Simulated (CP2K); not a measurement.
# BLYP-D3(BJ)/DZVP-MOLOPT-SR-GTH (core potential) run of C3H5F (allyl fluoride), part 2 of 2

CP2K 2026.2.

## (3) The doublet cation at the same level

File calc.inp:

```
&global
  project_name calc
  run_type ENERGY
  print_level MEDIUM
&end global

&force_eval
  method QUICKSTEP
  &dft
    basis_set_file_name BASIS_MOLOPT
    potential_file_name GTH_POTENTIALS
    charge 1
    multiplicity 2
    lsd T
    &qs
      method GPW
      eps_default 1.0E-10
    &end qs
    &mgrid
      cutoff 400
      rel_cutoff 50
      ngrids 4
    &end mgrid
    &poisson
      periodic NONE
      poisson_solver MULTIPOLE
    &end poisson
    &scf
      scf_guess ATOMIC
      eps_scf 1.0E-06
      max_scf 30
      &ot ON
        minimizer DIIS
        preconditioner FULL_ALL
      &end ot
      &outer_scf
        eps_scf 1.0E-06
        max_scf 5
      &end outer_scf
    &end scf
    &xc
      &xc_functional BLYP
      &end xc_functional
      &vdw_potential
        potential_type PAIR_POTENTIAL
        &pair_potential
          type DFTD3(BJ)
          parameter_file_name dftd3.dat
          reference_functional BLYP
          r_cutoff 15
        &end pair_potential
      &end vdw_potential
    &end xc
    &print
      &moments
        periodic F
        reference COM
        max_moment 1
      &end moments
      &mo_cubes
        nlumo 1
        nhomo -1
        write_cube F
      &end mo_cubes
      &hirshfeld OFF
      &end hirshfeld
    &end print
  &end dft
  &subsys
    &cell
      abc [angstrom] 9.8 11 9.8
      periodic NONE
    &end cell
    &coord
      C      4.437950     6.717000     4.221750
      C      5.368450     5.809900     4.476350
      C      5.216450     4.741700     5.498250
      F      5.446450     3.496300     4.932050
      H      4.593450     7.503700     3.493050
      H      3.484250     6.708500     4.740650
      H      6.315750     5.825200     3.943250
      H      5.945750     4.863700     6.306950
      H      4.209150     4.742200     5.924450
    &end coord
    &kind C
      basis_set DZVP-MOLOPT-SR-GTH-q4
      potential GTH-BLYP-q4
    &end kind
    &kind F
      basis_set DZVP-MOLOPT-SR-GTH-q7
      potential GTH-BLYP-q7
    &end kind
    &kind H
      basis_set DZVP-MOLOPT-SR-GTH-q1
      potential GTH-BLYP-q1
    &end kind
  &end subsys
&end force_eval
```

Command:

```console
$ OMP_NUM_THREADS=1 cp2k.psmp calc.inp > calc.out
```

The log of the run:

```text
CP2K| version string:                                       CP2K version 2026.2
 CP2K| Input file name                                                  calc.inp

 GLOBAL| Basis set file name                                        BASIS_MOLOPT
 GLOBAL| Potential file name                                      GTH_POTENTIALS
 GLOBAL| Coordinate file name                                      __STD_INPUT__
 GLOBAL| Method name                                                        CP2K
 GLOBAL| Project name                                                       calc
 GLOBAL| Run type                                                         ENERGY
 GLOBAL| FFT library                                                       FFTW3
 GLOBAL| Diagonalization library                                       ScaLAPACK
 GLOBAL| Global print level                                               MEDIUM
 GLOBAL| Total number of message passing processes                             1
 GLOBAL| Number of threads for this process                                    1
 GLOBAL| CPU model name                                                  UNKNOWN

 CELL| Volume [angstrom^3]:                                          1056.440000
 CELL| Vector a [angstrom]:       9.800     0.000     0.000   |a| =     9.800000
 CELL| Vector b [angstrom]:       0.000    11.000     0.000   |b| =    11.000000
 CELL| Vector c [angstrom]:       0.000     0.000     9.800   |c| =     9.800000
 CELL| Angle (b,c), alpha [degree]:                                    90.000000
 CELL| Angle (a,c), beta  [degree]:                                    90.000000
 CELL| Angle (a,b), gamma [degree]:                                    90.000000
 CELL| Numerically orthorhombic:                                             YES
 CELL| Periodicity                                                          NONE

 GENERATE|  Preliminary Number of Bonds generated:                             0
 GENERATE|  Achieved consistency in connectivity generation.

 PW_GRID| Information for grid number                                          1
 PW_GRID| Cutoff [a.u.]                                                     26.3
 PW_GRID| spherical cutoff:                                                   NO
 PW_GRID|   Bounds   1              0      49                Points:          50
 PW_GRID|   Bounds   2              0      49                Points:          50
 PW_GRID|   Bounds   3              0      49                Points:          50
 PW_GRID| Volume element (a.u.^3)  0.5703E-01     Volume (a.u.^3)      7129.2106
 PW_GRID| Grid span                                                    HALFSPACE

 DFT| Spin unrestricted (spin-polarized) Kohn-Sham calculation               UKS
 DFT| Multiplicity                                                             2
 DFT| Number of spin states                                                    2
 DFT| Charge                                                                   1
 DFT| Self-interaction correction (SIC)                                       NO
 DFT| Cutoffs: density                                              1.000000E-10
 DFT|          gradient                                             1.000000E-10
 DFT|          tau                                                  1.000000E-10
 DFT|          cutoff_smoothing_range                               0.000000E+00
 DFT| XC density smoothing                                                  NONE
 DFT| XC derivatives                                                          PW

 FUNCTIONAL| BECKE88:
 FUNCTIONAL| LYP:

 vdW POTENTIAL|                                                   Pair Potential
 vdW POTENTIAL|          DFT-D3 (Version 3.1)
 vdW POTENTIAL|          Potential Form: S. Grimme et al, JCP 132: 154104 (2010)
 vdW POTENTIAL|          BJ Damping: S. Grimme et al, JCC 32: 1456 (2011)
 vdW POTENTIAL|          Cutoff Radius [Bohr]:                             28.35
 vdW POTENTIAL|          s6 Scaling Factor:                               1.0000
 vdW POTENTIAL|          a1 Damping Factor:                               0.4298
 vdW POTENTIAL|          s8 Scaling Factor:                               2.6996
 vdW POTENTIAL|          a2 Damping Factor:                               4.2359
 vdW POTENTIAL|          Cutoff for CN calculation:                   0.1000E-05

 QS| Method:                                                                 GPW
 QS| Density plane wave grid type                        NON-SPHERICAL FULLSPACE
 QS| Number of grid levels:                                                    4
 QS| Density cutoff [a.u.]:                                                200.0
 QS| Multi grid cutoff [a.u.]: 1) grid level                               200.0
 QS|                           2) grid level                                66.7
 QS|                           3) grid level                                22.2
 QS|                           4) grid level                                 7.4
 QS| Grid level progression factor:                                          3.0
 QS| Relative density cutoff [a.u.]:                                        25.0
 QS| Interaction thresholds: eps_pgf_orb:                                1.0E-05
 QS|                         eps_filter_matrix:                          0.0E+00
 QS|                         eps_core_charge:                            1.0E-12
 QS|                         eps_rho_gspace:                             1.0E-10
 QS|                         eps_rho_rspace:                             1.0E-10
 QS|                         eps_gvg_rspace:                             1.0E-05
[... 169 lines left out ...]
  Decoupling Energy:                                               0.0887022814
[... 3 lines left out ...]
  Decoupling Energy:                                               0.0831753443
[... 3 lines left out ...]
  Decoupling Energy:                                               0.0831653234
[... 3 lines left out ...]
  Decoupling Energy:                                               0.0830415640
[... 3 lines left out ...]
  Decoupling Energy:                                               0.0831087335
[... 3 lines left out ...]
  Decoupling Energy:                                               0.0832213692
[... 3 lines left out ...]
  Decoupling Energy:                                               0.0833387277
[... 3 lines left out ...]
  Decoupling Energy:                                               0.0834424418
[... 3 lines left out ...]
  Decoupling Energy:                                               0.0834858111
[... 3 lines left out ...]
  Decoupling Energy:                                               0.0834634398
[... 3 lines left out ...]
  Decoupling Energy:                                               0.0833697479
[... 3 lines left out ...]
  Decoupling Energy:                                               0.0833341786
[... 3 lines left out ...]
  Decoupling Energy:                                               0.0833586132
[... 3 lines left out ...]
  Decoupling Energy:                                               0.0833339962
[... 3 lines left out ...]
  Decoupling Energy:                                               0.0832415587
[... 13 lines left out ...]
  Core Hamiltonian energy:                                     32.97468556665766
[... 1 line left out ...]
  Exchange-correlation energy:                                -11.27397271903768
[... 2 lines left out ...]
  Total energy:                                               -43.81903371037382
[... 14 lines left out ...]
  Step     Update method      Time    Convergence         Total energy    Change
[... 3 lines left out ...]
  Decoupling Energy:                                               0.0832776728
[... 3 lines left out ...]
  Decoupling Energy:                                               0.0832779907
[... 3 lines left out ...]
  Decoupling Energy:                                               0.0832785654
[... 1 line left out ...]
  Decoupling Energy:                                               0.0832786724
     7 OT DIIS     0.15E+00    1.6     0.00000827       -43.8192635592 -1.68E-07
  Decoupling Energy:                                               0.0832786550
     8 OT DIIS     0.15E+00    1.6     0.00000448       -43.8192635873 -2.81E-08
  Decoupling Energy:                                               0.0832788171
     9 OT DIIS     0.15E+00    1.6     0.00000154       -43.8192635985 -1.12E-08
  Decoupling Energy:                                               0.0832788580
    10 OT DIIS     0.15E+00    1.6     0.00000089       -43.8192635995 -9.65E-10

  *** SCF run converged in    10 steps ***

  Electronic density on regular grids:        -23.0000000468       -0.0000000468
  Core density on regular grids:               23.9999999985       -0.0000000015
  Total charge density on r-space grids:        0.9999999517
  Total charge density g-space grids:           0.9999999517

  Overlap energy of the core charge distribution:               0.00000265755920
  Self energy of the core charge distribution:               -111.74542183151405
  Core Hamiltonian energy:                                     32.96383926980031
  Hartree energy:                                              46.24418695561770
  Exchange-correlation energy:                                -11.27150320523628
  Dispersion energy:                                           -0.01036744572358

  Total energy:                                               -43.81926359949669

  outer SCF iter =    2 RMS gradient =   0.89E-06 energy =        -43.8192635995
  outer SCF loop converged in   2 iterations or   40 steps

  Integrated spin density:                                          0.9999999994
  Integrated absolute spin density:                                 1.0714372139
  Ideal and single determinant S**2 :                    0.750000       0.752164

 !-----------------------------------------------------------------------------!
                     Mulliken Population Analysis

 #  Atom  Element  Kind  Atomic population (alpha,beta) Net charge  Spin moment
       1     C        1         2.136006     1.679012     0.184982     0.456995
       2     C        1         2.053496     1.719444     0.227060     0.334052
       3     C        1         1.961247     1.939911     0.098842     0.021336
[... 5 lines of this table left out ...]
       9     H        3         0.460493     0.426937     0.112570     0.033555
 # Total charge and spin       12.000000    11.000000     1.000000     1.000000

 !-----------------------------------------------------------------------------!

 ELECTRIC/MAGNETIC MOMENTS
  Reference Point [Bohr]              9.70977016      9.55432357      9.08560791
  Charges
    Electronic=    -23.00000000    Core=    24.00000000    Total=     1.00000000
  Dipoles are based on the traditional operator.
  Dipole moment [Debye]
    X= -0.9999172E+00 Y=  0.4918918E+01 Z= -0.3424972E-01  Total=      5.0196374

  Eigenvalues of the occupied subspace spin            1
 ---------------------------------------------
      -1.32987478     -1.01816566     -0.88512559     -0.77956256
      -0.71222232     -0.68294784     -0.67896478     -0.64667188
      -0.60001323     -0.55814720     -0.53656171     -0.52950032
 Fermi Energy [eV] :  -14.408436

  Eigenvalues of the occupied subspace spin            2
 ---------------------------------------------
      -1.32264383     -0.99876896     -0.87527068     -0.77068782
      -0.70509981     -0.67700723     -0.67159729     -0.63761092
      -0.59582751     -0.53317494     -0.52666395
 Fermi Energy [eV] :  -14.331255

  Using OT eigensolver for additional unoccupied orbitals spin            1
  Lowest Eigenvalues of the unoccupied subspace spin            1
 -----------------------------------------------------
 OT| Eigensolver reached convergence in 103 iterations
      -0.32736372

  Using OT eigensolver for additional unoccupied orbitals spin            2
  Lowest Eigenvalues of the unoccupied subspace spin            2
 -----------------------------------------------------
 OT| Eigensolver reached convergence in 79 iterations
      -0.49589351

 HOMO - LUMO gap [eV] :    5.500417
 HOMO - LUMO gap [eV] :    0.837307

 ENERGY| Total FORCE_EVAL ( QS ) energy [hartree]            -43.819263599496693

 MEMORY| Estimated peak process memory [MiB]                                1086

 -------------------------------------------------------------------------------
 ----                             MULTIGRID INFO                            ----
 -------------------------------------------------------------------------------
 count for grid        1:          10676          cutoff [a.u.]          200.00
 count for grid        2:           4506          cutoff [a.u.]           66.67
 count for grid        3:           2472          cutoff [a.u.]           22.22
 count for grid        4:            481          cutoff [a.u.]            7.41
 total gridlevel count  :          18135

 -------------------------------------------------------------------------------
 -                                                                             -
 -                                T I M I N G                                  -
 -                                                                             -
 -------------------------------------------------------------------------------
 SUBROUTINE                       CALLS  ASD         SELF TIME        TOTAL TIME
                                MAXIMUM       AVERAGE  MAXIMUM  AVERAGE  MAXIMUM
 CP2K                                 1  1.0    0.141    0.141   66.017   66.017
 qs_energies                          1  2.0    0.000    0.000   65.502   65.502
 scf_env_do_scf                       1  3.0    0.000    0.000   64.455   64.455
 scf_env_do_scf_inner_loop           40  4.0    0.004    0.004   61.648   61.648
 qs_ks_update_qs_env                 42  5.0    0.000    0.000   53.032   53.032
 rebuild_ks_matrix                   40  6.0    0.000    0.000   53.029   53.029
 qs_ks_build_kohn_sham_matrix        40  7.0    0.005    0.005   53.029   53.029
 qs_vxc_create                       40  8.0    0.001    0.001   40.702   40.702
 xc_vxc_pw_create                    40  9.0    0.713    0.713   40.701   40.701
 fft_wrap_pw1pw2                   1331 10.4    0.027    0.027   39.931   39.931
 fft_wrap_pw1pw2_200                845 11.9    0.245    0.245   38.406   38.406
 fft3d_s                           1332 12.4   25.181   25.181   25.190   25.190
 xc_pw_derive                       480 11.0    0.004    0.004   24.253   24.253
 xc_rho_set_and_dset_create          40 10.0    2.521    2.521   21.763   21.763
 xc_pw_divergence                    80 10.0    0.002    0.002   17.751   17.751
 -------------------------------------------------------------------------------

 -------------------------------------------------------------------------------
```

Run time: 66 s. Hardware: 1 thread of Arm Neoverse V2, shared host; peak memory 1.1 GiB.

## (4) Outcome

What follows sums up all 2 parts.

At BLYP-D3(BJ)/DZVP-MOLOPT-SR-GTH (core potential):

| quantity | value |
| --- | --- |
| singlet C3H5F: total energy | -44.18881 Eh |
| singlet C3H5F: dipole moment | 1.80 D |
| singlet C3H5F: HOMO energy | -6.54 eV |
| singlet C3H5F: LUMO energy | -0.87 eV |
| singlet C3H5F: HOMO–LUMO gap | 5.67 eV |
| singlet C3H5F: dispersion energy | -27.22 kJ/mol |
| doublet cation: total energy | -43.81926 Eh |
| doublet cation: HOMO energy (highest over α and β) | -14.33 eV |
| doublet cation: LUMO energy (lowest over α and β) | -13.49 eV |
| doublet cation: dispersion energy | -27.22 kJ/mol |
| doublet cation: ⟨S²⟩ | 0.752 |
| vertical ionisation energy (to the doublet cation) | 10.056 eV |

What this shows: The vertical ionisation energy comes to 10.06 eV (970 kJ/mol). The negative HOMO energy of the first species, 6.54 eV, lies 3.51 eV below that difference.
